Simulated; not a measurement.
System: rock-salt LiBr. Method: r²SCANh (PAW).

Numerical settings: plane-wave cutoff 600 eV, 8×8×8 k mesh, scalar-relativistic PAW data made under PBE.

Computed at the level's own relaxed cell.

Hill averages of the elastic tensor: K = 28.2 GPa, G = 18.8 GPa. Volume 20.473 Å³/atom, mean atomic mass 43.422 u.

Task: Work out the density, the sound velocities of a polycrystal and the elastic Debye temperature at this level.

Result: ρ = 1.66054 × 43.422/20.473 = 3.522 g/cm³. v_l = √[(K + 4G/3)/ρ] = 3.889 km/s and v_t = √(G/ρ) = 2.310 km/s. The mean follows from 3/v_m³ = 1/v_l³ + 2/v_t³: v_m = 2.558 km/s. Θ_D = (ħ/k_B) v_m (6π²/V)^(1/3) = 76.38 K Å s/km × 2.558 × 1.4248 Å⁻¹ = 278 K, counting all atoms of the cell.
